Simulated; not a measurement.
A run for the program: U-PBE/cc-pVTZ on CH2O2 (SMILES O=CO), a point of a bond scan (R = 0.778 Å).

Input:
```yaml
crystal:
  periodic: [false, false, false]
  atoms:
    - {symbol: O, position_ang: [-0.61348862, 0.97602168, 0.15784499]}
    - {symbol: C, position_ang: [-0.37364633, -0.18996972, 0.03505430]}
    - {symbol: O, position_ang: [0.84795257, -0.71189604, -0.16855699]}
    - {symbol: H, position_ang: [-1.11669459, -0.99665294, 0.07136674]}
    - {symbol: H, position_ang: [1.35587928, -0.12360627, -0.19050860]}
basis:
  gaussian:
    orbitals: cc-pVTZ
hamiltonian:
  xc: {name: PBE}
magnetization: {spin_polarized: true, initial_magnetization: 0}
```

Program output:

```
WARN dft: RAYON_NUM_THREADS=1 ignored (pool sized by the plan → 1); use --threads N
Functional definition: PBE
integrals: 0.02 GiB planned
618 factors; their error is unknown
mean field: 0.34 GiB planned
mean field evaluation 1: about -5152.4007 eV, gradient 4.6e1 eV
mean field evaluation 2: about -5138.7355 eV, gradient 7.7e1 eV
mean field evaluation 4: about -5158.5431 eV, gradient 7.7e0 eV
mean field evaluation 8: about -5158.7241 eV, gradient 1.7e-1 eV
mean field evaluation 16: about -5158.7241 eV, gradient 1.1e-5 eV
mean field -5158.72412825 eV, -189.5796150045 hartree, gradient 1.1e-5 eV, S^2 0.000000; 0 other end points of the search recorded, 0 dependent functions left out
reference -5158.72415212 eV, -189.5796158815 hartree; 12, 12 occupied and 106, 106 virtual orbitals, 618 factors
Total energy: -5158.72415212 eV, -189.5796158815 hartree
```

The calculation finished and met its thresholds.

Cost: about 2.1 core-seconds (a rough figure).
